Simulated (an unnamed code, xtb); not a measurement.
C2H3Cl2: 3 structures ranked

3 gas-phase structures of C2H3Cl2, found in a search over its isomers (lower ones may exist). Each was relaxed with GFN2-xTB:

A. `[CH2]C(Cl)Cl`, a doublet
B. `C[C](Cl)Cl`, a doublet
C. `Cl[CH]CCl`, a doublet

Question: Make a reasoned guess at their ranking by r2SCAN-D4/def2-SVP single-point energy.

Answer: Calculated order at r2SCAN-D4/def2-SVP: B (0.0), C (4.0), A (10.7) kcal/mol.

Energies above the lowest of each column, in kcal/mol; the last columns are at B3LYP-D3(BJ)/6-311G** geometries:

```
structure  GFN2-xTB  HF/STO-3G  r2SCAN-D4/def2-SVP  B3LYP-D3(BJ)/6-311G**  CCSD(T)/def2-SVP + ΔMP2/def2-TZVPP
        B       0.0        0.0                 0.0                    0.0                                 0.0
        C       6.4        5.2                 4.0                    0.5                                 2.4
        A      16.2       12.1                10.7                    7.0                                 8.4
```

Every level run on B puts it lowest or level with the lowest. Flexible structures stand in one conformer each, not always the lowest. Open shells are spin-unrestricted. ΔMP2 is the change of the MP2 energy from the smaller to the larger basis.

Programs: unnamed code, xtb 6.7.1 (Pople sets with spherical d functions).

Wall time of the runs with 7 atoms in the input: unnamed code (18 runs), 0.16 to 57 s each. They ran on 2 threads of Intel Xeon Platinum 8375C (Ice Lake). The times give a sense of scale. The hosts were shared, and the unnamed code was a development build.
